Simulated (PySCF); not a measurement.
**EPR parameters of C5H8N**

Species: C5H8N (doublet state).
SMILES with atom numbers: `[CH3:1][C:2]([CH3:3])[CH2:4][C:5]#[N:6]` (hydrogens: H7, H8, H9 on C1; H10, H11, H12 on C3; H13, H14 on C4)

Structure used (GFN2-xTB), in Å, numbered top down from 1:
```
atom  x, y, z in Å
C1    -0.671   -1.355    0.414
C2     0.077   -0.276   -0.277
C3     1.551   -0.197   -0.128
C4    -0.668    0.932   -0.746
C5    -0.834    1.789    0.409
N6    -0.912    2.397    1.376
H7    -0.787   -1.140    1.484
H8    -1.671   -1.473   -0.002
H9    -0.141   -2.303    0.334
H10    1.833    0.225    0.845
H11    1.994    0.436   -0.896
H12    1.997   -1.189   -0.188
H13   -1.657    0.672   -1.136
H14   -0.110    1.481   -1.511
```

The hyperfine couplings belong to this conformer and change with its torsions.

Computed, not measured: UKS B3LYP, pcH-1 on C H N, non-relativistic, mean-field spin-orbit, GIAO in PySCF 2.14.0. The structure is a single GFN2-xTB conformer in the gas phase; no vibrational or solvent corrections. Couplings are sensitive to structure, and on GFN2-xTB geometries they can be far from those on DFT ones. Stability of the SCF solution: not tested.

| Item | Value |
| --- | --- |
| g1, g2, g3 | 2.00212, 2.00290, 2.00294 |
| g_iso | 2.00265 |
| Form of g | close to axial: the two nearest values differ by 5 % of g3 − g1 |
| ⟨S²⟩ | 0.7539 (exact 0.7500) |
| α and β electrons | 23, 22 |
| HOMO–LUMO gap, α and β orbitals | 6.12, 7.16 eV |
| Total energy | -250.05691 Eh |
| Basis functions | 230 |

Hyperfine couplings atom by atom, in MHz; T1 to T3 are the principal values of the dipolar part:

| atom | isotope | a_iso | T1 | T2 | T3 | Mulliken spin population |
| --- | --- | --- | --- | --- | --- | --- |
| C1 | 13C | -30.3 | -1.9 | -0.8 | 2.7 | -0.08 |
| C2 | 13C | 120.5 | -80.5 | -80.5 | 161.1 | 0.96 |
| C3 | 13C | -30.3 | -1.9 | -0.8 | 2.7 | -0.08 |
| C4 | 13C | -24.0 | -1.9 | -0.4 | 2.3 | -0.06 |
| C5 | 13C | 89.7 | -4.3 | -3.0 | 7.3 | 0.03 |
| N6 | 14N | 1.5 | -1.9 | -1.1 | 3.1 | 0.02 |
| H7 | 1H | 139.3 | -4.8 | -3.0 | 7.8 | 0.07 |
| H8 | 1H | 26.6 | -4.9 | -4.1 | 9.1 | 0.01 |
| H9 | 1H | 39.3 | -4.9 | -4.3 | 9.2 | 0.02 |
| H10 | 1H | 139.3 | -4.8 | -3.0 | 7.7 | 0.07 |
| H11 | 1H | 26.6 | -4.9 | -4.1 | 9.1 | 0.01 |
| H12 | 1H | 39.3 | -4.9 | -4.3 | 9.2 | 0.02 |
| H13 | 1H | 30.5 | -5.2 | -4.1 | 9.3 | 0.01 |
| H14 | 1H | 30.3 | -5.2 | -4.1 | 9.3 | 0.01 |

The Mulliken spin populations are largest on C2 (+0.96), C3 (-0.08), C1 (-0.08) and H10 (+0.07). C2 is the only atom above +0.15. The positive populations add up to 1.22 and the negative ones to -0.22, together 2S = 1. The angles at C2 add up to 357.3°, so it is nearly planar.

Axes: g2 points within 9° of the C2–C4 bond.

Under fast tumbling the dipolar parts average out, and these isotropic splittings remain: 6 × 1H (H7 (×6), I = 1/2, 7 lines) with 2.44 mT, 2 × 1H (H13/H14, I = 1/2, 3 lines) with 1.08 mT and 1 × 14N (N6, I = 1, 3 lines) with 0.05 mT.

Means are taken over nuclei equivalent by connectivity, which assumes that they swap fast. The six 1H nuclei of mean +68.4 MHz run from 26.6 to 139.3 MHz in the frozen geometry.

The 13C coupling of C2 (120.5 MHz) shows only in satellite lines or after enrichment, since that isotope makes up about 1.07 % of natural carbon.

The spin density at the nucleus, in bohr⁻³, is negative for C1/C3 (-0.0269) and C4 (-0.0214), for instance. A restricted open-shell determinant has no negative spin density anywhere; here it arises because α and β orbitals differ (spin polarisation).

Cost: the PySCF run behind this (14 atoms in its input) took 40 s of wall time on one thread (processor not recorded).
